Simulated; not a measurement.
in.yaml

```yaml
crystal:
  periodic: [false, false, false]
  atoms:
    - {symbol: Mn, position_ang: [0.000000, 0.000000, 0.425518]}
    - {symbol: N, position_ang: [0.000000, 0.000000, -1.386591]}
    - {symbol: H, position_ang: [0.000000, 0.832505, -1.962195]}
    - {symbol: H, position_ang: [0.000000, -0.832506, -1.962195]}
basis:
  gaussian: {orbitals: def2-SVP}
total_charge: 1
magnetization: {spin_polarized: false, initial_magnetization: 3}
correlation: {method: sc_nevpt2, electrons: outside_noble_gas, active_space: {window: {electrons: 11, orbitals: 11}, shells: [{species: H, l: s, shell: 1}, {species: Mn, l: s, shell: 4}, {species: Mn, l: d, shell: 3}, {species: "N", l: p, shell: 2}]}}
```

```sh
$ dft run in.yaml --threads 1 --pin off --events-out ev --progress --plain --max-ram 2393MiB
```

Task: Roughly how long does this take on 1 thread of AMD EPYC 7B13, shared host, and how much host memory?

Result: 28 s wall and 0.21 GiB.

```
1095 factors; integrals over basis functions are off by at most 2.4e-7 eV
mean field evaluation 1: about -32780.7909 eV, gradient 5.0e1 eV
mean field evaluation 2: about -32780.9055 eV, gradient 5.0e1 eV
mean field evaluation 4: about -32786.3166 eV, gradient 5.3e0 eV
mean field evaluation 8: about -32786.4506 eV, gradient 8.8e-1 eV
mean field evaluation 16: about -32786.4844 eV, gradient 9.0e-5 eV
mean field evaluation 32: about -32785.9817 eV, gradient 3.7e-2 eV
mean field evaluation 64: about -32785.8012 eV, gradient 4.0e-3 eV
mean field evaluation 96: about -32786.2022 eV, gradient 5.7e-2 eV
mean field evaluation 128: about -32786.0965 eV, gradient 4.9e-1 eV
mean field evaluation 160: about -32786.1178 eV, gradient 9.7e-1 eV
mean field evaluation 192: about -32786.4491 eV, gradient 4.5e-1 eV
mean field evaluation 224: about -32786.2024 eV, gradient 1.1e-1 eV
mean field evaluation 256: about -32785.8876 eV, gradient 9.5e-1 eV
mean field evaluation 288: about -32786.2789 eV, gradient 1.4e0 eV
mean field evaluation 320: about -32786.4840 eV, gradient 1.9e-1 eV
mean field evaluation 352: about -32786.4669 eV, gradient 3.1e0 eV
mean field evaluation 384: about -32785.7993 eV, gradient 2.4e-1 eV
mean field evaluation 416: about -32785.2680 eV, gradient 3.2e0 eV
mean field evaluation 448: about -32786.2368 eV, gradient 5.7e-2 eV
mean field evaluation 480: about -32786.4780 eV, gradient 2.9e-1 eV
mean field -32786.48436136 eV, -1204.8810768027 hartree, gradient 1.2e-6 eV, S^2 3.750000; 31 other end points of the search recorded, 0 dependent functions left out
reference -32786.48436136 eV, -1204.8810768027 hartree; 18, 15 occupied and 37, 40 virtual orbitals, 1095 factors
state -32790.21653169 eV, -1205.0182315326 hartree
state -32790.21653169 eV, -1205.0182315326 hartree; corrected -32794.78555854 eV, -1205.1861401722 hartree
Total energy: -32794.78555854 eV, -1205.1861401722 hartree
Checks for a lower state left out: starts, orbital_swaps
```
